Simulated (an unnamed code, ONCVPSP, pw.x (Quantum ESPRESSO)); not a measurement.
astatine (At): does the ONCV potential hold in the solid?

ONCVPSP 4.0.1.1 (patched build) input, shortened (lines: element, Z, core and valence counts, functional; n l f; lmax; l rc ep ncon nbas qcut; lloc lpopt rc5 dvloc0; l nproj debl; icmod fcfact rcfact), PBE, scalar-relativistic:

```
  At 85.00   10    5        4      upf
    1    0    2.00
    2    0    2.00
    2    1    6.00
    3    0    2.00
    3    1    6.00
    3    2   10.00
    4    0    2.00
    4    1    6.00
    4    2   10.00
    4    3   14.00
    5    0    2.00
    5    1    6.00
    5    2   10.00
    6    0    2.00
    6    1    5.00
    2
    0    1.35    0.00    5    8   10.60
    1    1.70    0.00    4    9    7.90
    2    1.80    0.00    4    9   10.30
    4    5    0.85    3.00
    0    2    1.80
    1    2    1.00
    2    1    2.90
    3    4.00    1.60
```

Crystal test: fcc At in pw.x 7.5, no spin, 11³ k-points, Fermi–Dirac smearing 0.01 Ry, cutoffs 120/480 Ry. The lattice is a test structure that the element need not adopt, and mesh and smearing are coarse.

pw.x input:

```
&control
  calculation='scf', prefix='x', pseudo_dir='./', outdir='./tmp', tstress=.true., disk_io='low'
/
&system
  ibrav=0, nat=1, ntyp=1, ecutwfc=120, ecutrho=480, nbnd=21,
  occupations='smearing', smearing='fd', degauss=0.01
/
&electrons
  conv_thr=1e-09, mixing_beta=0.4, electron_maxstep=70
/
ATOMIC_SPECIES
At 1.0 At.UPF
CELL_PARAMETERS angstrom
  0.00000000 2.70431409 2.70431409
  2.70431409 0.00000000 2.70431409
  2.70431409 2.70431409 0.00000000
ATOMIC_POSITIONS crystal
At 0.0000 0.0000 0.0000
K_POINTS automatic
11 11 11 0 0 0
```

```bash
pw.x < At.scf.in > At.scf.out
```

Problem. How does the run end?

Solution. It converges; the pressure is -0.30 GPa against -0.04 GPa from all-electron LAPW. The generator flags a localised state at positive energy (s at 36 eV). The log shows:

```
     charge density cutoff     =     480.0000  Ry
     scf convergence threshold =      1.0E-09
     Exchange-correlation= PBE
     number of k points=    56  Fermi-Dirac smearing, width (Ry)=  0.0100
     iteration #  1     ecut=   120.00 Ry     beta= 0.40
     c_bands:  1 eigenvalues not converged
     c_bands:  1 eigenvalues not converged
     c_bands:  1 eigenvalues not converged
     c_bands:  1 eigenvalues not converged
     [... 10 repeated lines left out ...]
     total energy              =    -566.01906303 Ry
     estimated scf accuracy    <       0.00095316 Ry
     iteration #  2     ecut=   120.00 Ry     beta= 0.40
     total energy              =    -566.01911843 Ry
     estimated scf accuracy    <       0.00021231 Ry
     iteration #  3     ecut=   120.00 Ry     beta= 0.40
     total energy              =    -566.01914120 Ry
     estimated scf accuracy    <       0.00001250 Ry
     iteration #  4     ecut=   120.00 Ry     beta= 0.40
     total energy              =    -566.01914342 Ry
     estimated scf accuracy    <       0.00000036 Ry
     iteration #  5     ecut=   120.00 Ry     beta= 0.40
     total energy              =    -566.01914348 Ry
     estimated scf accuracy    <       0.00000032 Ry
     iteration #  6     ecut=   120.00 Ry     beta= 0.40
     total energy              =    -566.01914357 Ry
     estimated scf accuracy    <          6.5E-09 Ry
     iteration #  7     ecut=   120.00 Ry     beta= 0.40
     the Fermi energy is     9.5358 ev
!    total energy              =    -566.01914357 Ry
     estimated scf accuracy    <          1.4E-10 Ry
     smearing contrib. (-TS)   =      -0.00668402 Ry
     The total energy is F=E-TS. E is the sum of the following terms:
     one-electron contribution =    -374.97085677 Ry
     hartree contribution      =     173.27996771 Ry
     xc contribution           =     -83.95882831 Ry
     ewald contribution        =    -280.36274218 Ry
     convergence has been achieved in   7 iterations
          total   stress  (Ry/bohr**3)                   (kbar)     P=       -2.98
```

Time and hardware: one of the runs behind this, made with ONCVPSP, took 4.2 s of wall time on one thread of Arm Neoverse V2. Launch command: `oncvpsp.x < At.dat > At.out`. The host was shared, so the time is rough.
